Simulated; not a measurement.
in.yaml

```yaml
crystal:
  periodic: [false, false, false]
  atoms:
    - {symbol: V, position_ang: [0.000000, 0.000000, 0.000000]}
    - {symbol: H, position_ang: [0.977798, 0.980911, 1.015549]}
    - {symbol: H, position_ang: [-0.981781, -0.975570, 1.016851]}
    - {symbol: H, position_ang: [-0.976246, 0.977112, -1.020691]}
    - {symbol: H, position_ang: [0.980228, -0.982453, -1.011708]}
basis:
  gaussian: {orbitals: STO-3G}
correlation: {method: fic_mrcisd_q, electrons: outside_noble_gas, active_space: {window: {electrons: 5, orbitals: 5}}}
scf: {lower_state_search: off}
magnetization: {spin_polarized: true, initial_magnetization: 3}
```

```sh
$ dft run in.yaml --threads 1 --pin off --events-out ev --progress --plain --max-ram 2393MiB
```

(1) One thing in this input was set wrong on purpose, beside settings that are merely unusual. What is the gravest fault, and what does the program do?

Answers

(1) Active space on unrestricted orbitals. How the run ends: refused.
```
Error: invalid value for `correlation.active_space`: it starts from restricted Hartree–Fock orbitals; set hamiltonian.xc: hf without magnetization.spin_polarized
```

Time and hardware: the run behind this (5 atoms in its input) lasted 0.03 s of wall time on one thread of Arm Neoverse V2. The host was shared with other jobs. The program was a development build.
